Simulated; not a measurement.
**BSi2H (triplet): from Hartree-Fock to the top rungs, cc-pVDZ**

One table from this session's results is given with a row withheld; the runs are named, their logs left out.

Computed with an electronic-structure code, Gaussian basis. Level: cc-pVDZ, core rule «outside noble gas», up to 11 orbitals frozen.

To be run: UHF; CCSD(T) on ROHF; CCSD(T) on UHF; BCCD(T) on ROHF; CISD as a restricted active space (open shells left free, so some higher excitations enter); CCSDT(Q) on ROHF; CCSDT(Q) on UHF; CASSCF and NEVPT2, 10 electrons in 10 orbitals.

27 further runs of the same task are left out: 13 that didn't finish, 14 set aside as unsound or not needed. Runs told in other sessions of the task aren't counted.

## The system

The geometry is a PBE0/def2-TZVP stationary point (not a proven minimum).

4 atoms, charge 0, spin multiplicity 3.

Atoms are counted from 1 here; the program's logs count them from 0.

Bond lengths: Si1–B2 1.909 Å, B2–Si3 1.964 Å, Si3–H4 1.525 Å. Angles: Si1–B2–Si3 174.3°, B2–Si3–H4 91.9°.

The first run:

Contents of in.yaml:

```yaml
crystal:
  periodic: [false, false, false]
  atoms:
    - {symbol: Si, position_ang: [0.000000, -0.017428, 1.960295]}
    - {symbol: B, position_ang: [0.000000, -0.059434, 0.052180]}
    - {symbol: Si, position_ang: [0.000000, 0.091418, -1.905934]}
    - {symbol: H, position_ang: [0.000000, -1.424182, -2.074406]}
basis:
  gaussian: {orbitals: cc-pVDZ}
magnetization: {spin_polarized: true, initial_magnetization: 2}
hamiltonian: {xc: hf}
output: {orbitals: {seedname: orbitals}}
```

Run with:

```console
$ dft run in.yaml --threads 1 --pin off --events-out ev --progress --plain --max-ram 2393MiB
```

Among the steps run: UHF; CCSD(T) on ROHF; CCSD(T) on UHF; BCCD(T) on ROHF; CISD as a restricted active space (open shells left free, so some higher excitations enter); CCSDT(Q) on ROHF; CCSDT(Q) on UHF; CASSCF and NEVPT2, 10 electrons in 10 orbitals.

One of the session's tables, all rows but one given; the rest of the session is left out.

```
         method  from RCCSDT(Q) (meV)
           ROHF               +7315.8
            UHF               +7133.0
           RMP2               +1720.1
           UMP2               +1875.8
           CISD               +1170.0
          RCCSD                     ?
          UCCSD                +396.6
       RCCSD(T)                 +90.7
       UCCSD(T)                +101.9
        BCCD(T)                 +87.7
         RCCSDT                 +23.6
         UCCSDT                 +25.8
      RCCSDT(Q)                     0
      UCCSDT(Q)                  -1.4
CASSCF frontier               +5367.5
NEVPT2 frontier               +1472.4
```

Estimate the missing values for RCCSD.

**Answer.** from RCCSDT(Q) (meV): +386.1. In the column «from RCCSDT(Q) (meV)» it lies between UCCSD(T) (+101.9) and UCCSD (+396.6).

To keep in mind: Restricted and unrestricted rows rest on different reference determinants; a gap between their highest levels can come from leftover correlation error, from unlike frozen cores or from another state. Warnings in the runs' records: large orbital response.

Timing: 8 timed runs behind this (inputs of 4 atoms) took 3.5 s to 3.8 min of wall time each (median 30 s), on one thread of Arm Neoverse V2. For example: BCCD(T)/cc-pVDZ, 19 s; CCSD(T)/cc-pVDZ (2 runs), 22 to 38 s each; CCSDT(Q)/cc-pVDZ (2 runs), 80 s to 3.8 min each. This isn't a like-for-like benchmark. The hosts were shared with other jobs. The program was a development build.
